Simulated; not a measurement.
Input:

Input:
```yaml
crystal:
  periodic: [false, false, false]
  atoms:
    - {symbol: F, position_ang: [0.11665966, 1.11215648, -0.54604311]}
    - {symbol: O, position_ang: [0.29863090, 0.01674294, 0.23306914]}
    - {symbol: F, position_ang: [0.06541022, -1.07426490, -0.53851011]}
    - {symbol: H, position_ang: [-0.48355888, 0.03738926, 0.90693773]}
basis:
  gaussian:
    orbitals: def2-TZVP
hamiltonian:
  xc: b3lyp
  dispersion: d3bj
total_charge: 1
relax: {f_tol: 0.002, max_steps: 150}
```

Problem. Which total energy does the run end on?

Solution. -274.96504 Eh (B3LYP-D3(BJ)/def2-TZVP). The basis has 99 functions.

It need not be the lowest isomer of its formula.
